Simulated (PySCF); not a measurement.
Gas-phase reaction: 2 C3H6 (cyclic) + 6 O = 3 CH3COOH

Energies from PySCF, thermal terms from the rigid-rotor harmonic-oscillator model, ideal gas at 1 bar. The comparison is the NASA 1993 polynomial table, which mixes measured and estimated data. † marks an energy on the PBE0/def2-TZVP geometry and frequencies; other levels use their own. 6-31G* has spherical d functions here. Open shells (unrestricted): O (multiplicity 3); the rest are closed-shell singlets. Spin-orbit splitting is ignored; it lowers the true energy and changes the entropy of O. B3LYP is the form with VWN-RPA correlation.

M06-2X/def2-TZVP† gives ΔH°(298 K) = -2878.2 kJ.

Task: What does B3LYP/6-31G* give, and where does the table lie?

Result: B3LYP/6-31G*: -2818.5 kJ. Table: -2898.4 kJ.
